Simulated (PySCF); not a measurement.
# One shape, several levels: C4H4N2 (succinonitrile)

We compute a comparison of 6 runs (TPSSh/STO-3G, B3LYP/6-31G*, PBE0/def2-SVP, SVWN5/def2-SVP, CCSD/6-311G**) of C4H4N2 (succinonitrile). The job is set up through a Python script.

Program for the calculation: PySCF 2.14.0.

## (1) The system as given

C4H4N2 has 10 atoms, charge 0, and is taken as a singlet. As SMILES, `N#CCCC#N`. The shape is that of a PBE0-D4/def2-TZVP optimisation. This is one conformer, not always the lowest.

Bond lengths: N1–C2 1.149 Å, C2–C3 1.453 Å, C3–C4 1.536 Å, C4–C5 1.453 Å, C5–N6 1.149 Å, C3–H7 1.093 Å, C3–H8 1.093 Å, C4–H9 1.093 Å, C4–H10 1.093 Å. Some angles: N1–C2–C3 178.7°, C2–C3–C4 111.1°, C3–C4–C5 111.1°, C4–C5–N6 178.7°, C2–C3–H7 108.9°, C2–C3–H8 108.9°, C4–C3–H7 110.3°, C4–C3–H8 110.3°, C3–C4–H9 110.3°, C3–C4–H10 110.3°.

## (2) Energy and forces at TPSSh/STO-3G (run 1)

Contents of job.py:

```python
from pyscf import gto, dft

mol = gto.M(
    atom='''
N   -1.530220  -2.083450   1.441060
C   -1.167830  -1.107160   0.955810
C   -0.682880   0.112330   0.332450
C    0.682730  -0.112390  -0.332700
C    1.168020   1.107250  -0.955510
N    1.530730   2.083680  -1.440240
H   -1.413810   0.447600  -0.407180
H   -0.610070   0.894280   1.092030
H    0.609820  -0.894040  -1.092580
H    1.413520  -0.448100   0.406870
''',
    verbose=3,
    max_memory=1860,
    charge=0,
    basis='sto-3g',
)

calc0 = dft.RKS(mol, xc='tpssh')
calc0.conv_tol = 1e-10
calc0.grids.level = 5
calc0.kernel()
if not calc0.converged:
    calc0 = calc0.newton().run(calc0.mo_coeff, calc0.mo_occ)

etot = calc0.e_tot
print(f'total energy: {etot:.8f} hartree')
grad = calc0.nuc_grad_method().kernel()
calc0.analyze()
```

Command:

```console
OMP_NUM_THREADS=1 python job.py
```

Log:

```text
converged SCF energy = -261.018127800114
[... 13 lines left out ...]
MO #4   energy= -10.0515936981514  occ= 2
[... 5 lines left out ...]
MO #10  energy= -0.679080459096064 occ= 2
[... 5 lines left out ...]
MO #16  energy= -0.295326164768759 occ= 2
[... 5 lines left out ...]
MO #22  energy= 0.0909177418913557 occ= 0
[... 5 lines left out ...]
MO #28  energy= 0.353644123699477  occ= 0
[... 5 lines left out ...]
MO #34  energy= 0.988612916507287  occ= 0
[... 11 lines left out ...]
Dipole moment(X, Y, Z, Debye): -0.00072, -0.00032, -0.00116
```

It took 35 s on 1 thread of Intel Xeon at 2.50GHz (Skylake/Cascade Lake), shared host; peak memory 0.41 GiB.

## (3) Energy and gradient at B3LYP/6-31G(d) (spherical functions) (run 2)

Contents of mol.xyz:

```xyz
10
C4H4N2
N     -1.530220    -2.083450     1.441060
C     -1.167830    -1.107160     0.955810
C     -0.682880     0.112330     0.332450
C      0.682730    -0.112390    -0.332700
C      1.168020     1.107250    -0.955510
N      1.530730     2.083680    -1.440240
H     -1.413810     0.447600    -0.407180
H     -0.610070     0.894280     1.092030
H      0.609820    -0.894040    -1.092580
H      1.413520    -0.448100     0.406870
```

Contents of job.py:

```python
# succinonitrile
import pyscf.grad
from pyscf import gto, dft

mol = gto.M(
    atom='mol.xyz',
    basis='6-31g*',
    spin=0,
    max_memory=1860,
    verbose=3,
)

mf = dft.RKS(mol, xc='b3lyp')
mf.grids.level = 5
mf.conv_tol = 1e-10
mf.kernel()
if not mf.converged:
    mf = mf.newton().run(mf.mo_coeff, mf.mo_occ)

etot = mf.e_tot
print(f'total energy: {etot:.8f} hartree')
grad = mf.Gradients().kernel()
mf.analyze()
```

Command:

```console
OMP_NUM_THREADS=1 python job.py
```

Log:

```text
converged SCF energy = -264.293658657454
[... 21 lines left out ...]
MO #12  energy= -0.530607699532846 occ= 2
[... 15 lines left out ...]
MO #28  energy= 0.110983203741775  occ= 0
[... 15 lines left out ...]
MO #44  energy= 0.668078132558392  occ= 0
[... 15 lines left out ...]
MO #60  energy= 1.34677348954461   occ= 0
[... 15 lines left out ...]
MO #76  energy= 1.95348614033358   occ= 0
[... 15 lines left out ...]
MO #92  energy= 3.33727448750351   occ= 0
[... 11 lines left out ...]
Dipole moment(X, Y, Z, Debye): -0.00094, -0.00050, -0.00141
```

Run time: 62 s. Hardware: 1 thread of Intel Xeon at 2.50GHz (Skylake/Cascade Lake), shared host; peak memory 0.94 GiB.

Run 3 isn't shown in full; the table further down has it.

## (4) Energy and gradient at PBE0/def2-SVP (run 4)

Contents of input.py:

```python
from pyscf import gto, dft

system = gto.M(
    atom='''
N     -2.891697    -3.937150     2.723209
C     -2.206879    -2.092229     1.806219
C     -1.290456     0.212273     0.628239
C      1.290173    -0.212386    -0.628712
C      2.207238     2.092399    -1.805652
N      2.892660     3.937585    -2.721659
H     -2.671714     0.845841    -0.769459
H     -1.152865     1.689944     2.063638
H      1.152393    -1.689491    -2.064677
H      2.671166    -0.846786     0.768873
''',
    basis='def2-svp',
    spin=0,
    unit='bohr',
    charge=0,
    verbose=4,
    max_memory=1860,
)

ks = dft.RKS(system)
ks.xc = 'pbe0'
ks.grids.level = 5
ks.conv_tol = 1e-10
ks.kernel()
if not ks.converged:
    ks = ks.newton().run(ks.mo_coeff, ks.mo_occ)

etot = ks.e_tot
print('Final energy', etot)
grad = ks.nuc_grad_method().kernel()
dip = ks.dip_moment()
pop, q = ks.mulliken_pop()
```

Command:

```console
OMP_NUM_THREADS=1 python input.py
```

Log:

```text
PySCF version 2.14.0

[... 77 lines left out ...]
converged SCF energy = -263.787293377232
Final energy -263.78729337723195
[... 12 lines left out ...]
Dipole moment(X, Y, Z, Debye): -0.00092, -0.00047, -0.00141
[... 115 lines left out ...]
charge of    9H =      0.10149
```

Wall time 67 s (1 thread of Intel Xeon at 2.50GHz (Skylake/Cascade Lake), shared host); peak memory 1.1 GiB.

Run 5 isn't shown in full; the table further down has it.

## (5) A single-point energy at CCSD/6-311G(d,p) (run 6)

Contents of calc.py:

```python
# succinonitrile
from pyscf import gto, scf, cc

mol = gto.M(
    atom='''
N     -2.891697    -3.937150     2.723209
C     -2.206879    -2.092229     1.806219
C     -1.290456     0.212273     0.628239
C      1.290173    -0.212386    -0.628712
C      2.207238     2.092399    -1.805652
N      2.892660     3.937585    -2.721659
H     -2.671714     0.845841    -0.769459
H     -1.152865     1.689944     2.063638
H      1.152393    -1.689491    -2.064677
H      2.671166    -0.846786     0.768873
''',
    unit='bohr',
    basis='6-311g**',
    spin=0,
    verbose=3,
    charge=0,
    max_memory=1860,
)

mf = scf.RHF(mol)
mf.conv_tol = 1e-10
mf.kernel()
if not mf.converged:
    mf = mf.newton().run(mf.mo_coeff, mf.mo_occ)

mycc = cc.CCSD(mf, frozen=6)
mycc.kernel()
energy = mycc.e_tot
print(f'total energy: {energy:.8f} hartree')
mf.analyze()
```

Command:

```console
OMP_NUM_THREADS=1 python calc.py
```

Log:

```text
converged SCF energy = -262.749366302971
[... 19 lines left out ...]
MO #17  energy= -0.569850648194231 occ= 2
[... 22 lines left out ...]
MO #40  energy= 0.643249858210544  occ= 0
[... 22 lines left out ...]
MO #63  energy= 1.40752567911251   occ= 0
[... 22 lines left out ...]
MO #86  energy= 2.37922849868312   occ= 0
[... 22 lines left out ...]
MO #109 energy= 3.19306808915513   occ= 0
[... 22 lines left out ...]
MO #132 energy= 37.2363005807119   occ= 0
[... 11 lines left out ...]
Dipole moment(X, Y, Z, Debye): -0.00098, -0.00043, -0.00159
```

It took 2.2 min on 1 thread of Intel Xeon at 2.50GHz (Skylake/Cascade Lake), shared host; peak memory 1.9 GiB.

## (6) The series

| run | level | Cartesian functions | task | energy (Eh) | dipole moment (D) of the reference | HOMO energy (eV) | LUMO energy (eV) | wall time |
| --- | --- | --- | --- | --- | --- | --- | --- | --- |
| 1 | TPSSh/STO-3G | no | gradient | -261.018128 | 0.00 | -7.32 | 2.47 | 35 s |
| 2 | B3LYP/6-31G* (spherical functions) | no | gradient | -264.293659 | 0.00 | -9.29 | 0.08 | 62 s |
| 3 | B3LYP/6-31G* (Cartesian functions) | yes | gradient | -264.300424 | 0.00 | -9.29 | 0.08 | 64 s |
| 4 | PBE0/def2-SVP | no | gradient | -263.787293 | 0.00 | -9.78 | 0.15 | 67 s |
| 5 | SVWN5/def2-SVP | no | gradient | -261.784072 | 0.00 | -8.53 | -1.16 | 47 s |
| 6 | CCSD/6-311G** | no | energy | -263.651094 | 0.00 | -12.89 | 3.14 | 2.2 min |

## (7) Summary of results

| quantity | value |
| --- | --- |
| run 6: total energy | -263.65109 Eh |
| run 6: dipole moment (Hartree–Fock density) | 0.00 D |
| run 6: HOMO energy (Hartree–Fock orbitals) | -12.89 eV |
| run 6: LUMO energy (Hartree–Fock orbitals) | 3.14 eV |
| run 6: HOMO–LUMO gap (Hartree–Fock orbitals) | 16.03 eV |
| run 6: correlation energy (6 core orbitals frozen) | -901.7 mEh |
| run 6: T1 diagnostic | 0.013 |

**Reading.** Over runs 1, 2, 3, 4, 5 the HOMO–LUMO gap runs from 7.38 eV (SVWN5/def2-SVP) to 9.93 eV (PBE0/def2-SVP). Totals of different functionals can't be ranked against each other. In run 1 the basis is minimal, so the values are rough. All runs together took 6.8 min, the longest 2.2 min.
